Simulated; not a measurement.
CaCO3 (R-3c, No. 167), treated with PBE-D3(BJ) (PAW).

Run with plane-wave cutoff 520 eV, 8×8×8 k mesh, Fermi–Dirac smearing 0.01 eV, scalar-relativistic PAW data made under PBE.

A third-order Birch–Murnaghan fit to the energies gives V0 = 12.355 Å³/atom, B0 = 74.9 GPa, B′ = 4.4.

```csv
V (Å³/atom),P (GPa)
11.862,3.34
12.109,[?]
12.356,0.00
12.603,[?]
12.850,-2.70
```

**Question.** Estimate the withheld pressures from this fit; the answers are the runs' own values.

**Answer.** 
- 12.109, P (GPa): 1.59
- 12.603, P (GPa): -1.42

The formula P = (3/2) B0 (x^(7/3) − x^(5/3)) [1 + (3/4)(B′ − 4)(x^(2/3) − 1)] with x = V0/V meets the computed pressures within 0.02 GPa when these rounded values are put in.

Shape and atoms are relaxed at each volume.

Note: the bulk modulus comes from volumes at which shape and atoms were relaxed.

Computed values are for the static lattice.

Cost on a shared machine: roughly 5 core-minutes.

The program is a quantum-chemistry and plane-wave code.
